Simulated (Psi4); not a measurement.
# CH4N (SMILES [CH2]N) at ROCCSD(T)/6-31G(d) (Cartesian functions)

Aim: the energy change on altering one bond length of CH4N at ROCCSD(T)/6-31G* (Cartesian functions), from 2 runs. 

Program for the calculation: Psi4 1.11.

3 further runs of the same task are left out: 2 that didn't finish, 1 set aside as unsound or not needed.

**1. Starting point**

CH4N has 6 atoms, charge 0, and is taken as a doublet. SMILES: `[CH2]N`. The coordinates come from a PBE0-D4/def2-TZVP relaxation. This is one conformer, not always the lowest.

Bond lengths: C1–N2 1.386 Å, C1–H3 1.082 Å, C1–H4 1.082 Å, N2–H5 1.008 Å, N2–H6 1.008 Å. Angles: C1–N2–H5 115.5°, C1–N2–H6 115.5°, N2–C1–H3 116.9°, N2–C1–H4 116.8°, H5–N2–H6 111.4°, H3–C1–H4 118.6°.

**2. A single-point energy at ROCCSD(T)/6-31G(d) (Cartesian functions)**

File ch4n.xyz:

```xyz
6
CH4N
C     -0.319900    -0.571400    -0.195400
N      0.368400     0.544400     0.254100
H     -1.285500    -0.763000     0.252600
H      0.275200    -1.412900    -0.523600
H      1.200400     0.778600    -0.264400
H     -0.196500     1.360300     0.430400
```

File run.py:

```python
import psi4

psi4.set_memory('1600 MB')
psi4.set_num_threads(1)
psi4.core.set_output_file('psi4.out', False)

with open('ch4n.xyz') as f:
    atoms = ''.join(f.readlines()[2:])
m = psi4.geometry('0 2\n' + atoms + '')

options = {'basis': '6-31G*', 'reference': 'rohf', 'scf_type': 'pk'}
psi4.set_options(options)

energy_value = psi4.energy("ccsd(t)")
print(f'total energy {energy_value:.8f} hartree = {energy_value * 27.211386:.5f} eV')
```

The run is started by

```console
$ python run.py
```

psi4.out:

```text
[...]
  Running in c1 symmetry.
[...]
  Nuclear repulsion =   37.294117751154822
[...]
  Multiplicity = 2
[...]
  Nalpha       = 9
  Nbeta        = 8
[...]
    Number of basis functions: 38
[...]
   @ROHF iter   1:   -94.52495313810229   -5.71523e-01   5.69890e-03 DIIS
[...]
   @ROHF iter  12:   -94.58155663878765   -4.83169e-13   1.88926e-09 DIIS
[...]
    Orbital Energies [Eh]
    ---------------------
    Doubly Occupied:
       1A    -15.553578     2A    -11.226847     3A     -1.183754
       4A     -0.851161     5A     -0.686216     6A     -0.600944
       7A     -0.529006     8A     -0.459622
    Singly Occupied:
       9A     -0.041341
[...]
  @ROHF Final Energy:   -94.58155663878765
   => Energetics <=
    Nuclear Repulsion Energy =             37.2941177511548219
    One-Electron Energy =                -201.2694707154595335
    Two-Electron Energy =                  69.3937963255170587
    Total Energy =                        -94.5815566387876459
[...]
 Multipole Moments:
 ------------------------------------------------------------------------------------
     Multipole            Electronic (a.u.)      Nuclear  (a.u.)        Total (a.u.)
 ------------------------------------------------------------------------------------
 L = 1.  Multiply by 2.5417464519 to convert [e a0] to [Debye]
 Dipole X            :          0.1957439           -0.1709349            0.0248090
 Dipole Y            :          0.4544195           -0.1272378            0.3271817
 Dipole Z            :          0.0133694           -0.2373472           -0.2239778
 Magnitude           :                                                    0.3972775
[...]
      * MP2 total energy                      =  -94.868441483210418
[...]
      * CCSD total energy                     =  -94.894445703337212
[...]
      * CCSD(T) total energy                     =  -94.901212475897594
```

Standard output:

```text
total energy -94.90121248 hartree = -2582.39352 eV
```

It took 8.1 s on 1 thread of Intel Xeon Platinum 8175M at 2.50GHz (Skylake/Cascade Lake), shared host; peak memory 0.17 GiB.

**3. The distorted shape**

File ch4n.xyz:

```xyz
6
CH4N
C     -0.801715    -1.352468    -0.510053
N      0.368400     0.544400     0.254100
H     -1.767315    -1.544068    -0.062053
H     -0.206615    -2.193968    -0.838253
H      1.200400     0.778600    -0.264400
H     -0.196500     1.360300     0.430400
```

File ch4n.py:

```python
import psi4

psi4.set_memory('1600 MB')
psi4.set_num_threads(1)
psi4.set_output_file('ch4n.out', False)

with open('ch4n.xyz') as f:
    atoms = ''.join(f.readlines()[2:])
mol = psi4.geometry('0 2\n' + atoms + '')

psi4.set_options({
    'basis': '6-31G*',
    'reference': 'rohf',
    'scf_type': 'pk',
})

result, w = psi4.energy("ccsd(t)", molecule=mol, return_wfn=True)
print(f'total energy {result:.8f} hartree = {result * 27.211386:.5f} eV')
```

The run is started by

```console
$ python ch4n.py
```

ch4n.out:

```text
[...]
  Running in c1 symmetry.
[...]
  Nuclear repulsion =   28.484612147890687
[...]
  Multiplicity = 2
[...]
  Nalpha       = 9
  Nbeta        = 8
[...]
    Number of basis functions: 38
[...]
   @ROHF iter   1:   -94.27701893699150   -1.15645e+00   8.59098e-03 DIIS
[...]
   @ROHF iter  17:   -94.39263946699444   -1.02318e-12   4.23311e-09 DIIS
[...]
    Orbital Energies [Eh]
    ---------------------
    Doubly Occupied:
       1A    -15.557651     2A    -11.316858     3A     -1.064202
       4A     -0.888426     5A     -0.621017     6A     -0.603637
       7A     -0.434321     8A     -0.349728
    Singly Occupied:
       9A     -0.131913
[...]
  @ROHF Final Energy:   -94.39263946699444
   => Energetics <=
    Nuclear Repulsion Energy =             28.4846121478906866
    One-Electron Energy =                -183.6617510502624100
    Two-Electron Energy =                  60.7844994353772847
    Total Energy =                        -94.3926394669944386
[...]
 Multipole Moments:
 ------------------------------------------------------------------------------------
     Multipole            Electronic (a.u.)      Nuclear  (a.u.)        Total (a.u.)
 ------------------------------------------------------------------------------------
 L = 1.  Multiply by 2.5417464519 to convert [e a0] to [Debye]
 Dipole X            :         -0.1155832           -0.2318364           -0.3474196
 Dipole Y            :         -0.0570686           -0.2259649           -0.2830336
 Dipole Z            :         -0.1843250           -0.2771194           -0.4614444
 Magnitude           :                                                    0.6432257
[...]
      * MP2 total energy                      =  -94.694299482339588
[...]
      * CCSD total energy                     =  -94.733562877283902
[...]
      * CCSD(T) total energy                     =  -94.749269488708393
```

Standard output:

```text
total energy -94.74926949 hartree = -2578.25895 eV
```

Run time: 11 s. Hardware: 1 thread of Intel Xeon Platinum 8175M at 2.50GHz (Skylake/Cascade Lake), shared host; peak memory 0.17 GiB.

**4. Results**

At ROCCSD(T)/6-31G* (Cartesian functions):

| quantity | value |
| --- | --- |
| first shape: total energy | -94.90121 Eh |
| first shape: correlation energy | -319.7 mEh |
| first shape: (T) correction | -6.77 mEh |
| first shape: T1 diagnostic | 0.024 |
| distorted shape: total energy | -94.74927 Eh |
| distorted shape: correlation energy | -356.6 mEh |
| distorted shape: (T) correction | -15.71 mEh |
| distorted shape: T1 diagnostic | 0.072 |
| energy change with the C1–N2 bond stretched from 1.386 to 2.356 Å | 4.135 eV |

In words: With the C1–N2 bond stretched from 1.386 to 2.356 Å the energy rises by 4.13 eV (399 kJ/mol). The first shape isn't relaxed at this level, so the change isn't measured from a minimum. The triples (first shape) make up 2.1 % of the correlation energy. The T1 diagnostic (distorted shape) of 0.072 is above the customary mark for such species, so a single reference may not serve. The triples (distorted shape) make up 4.4 % of the correlation energy.
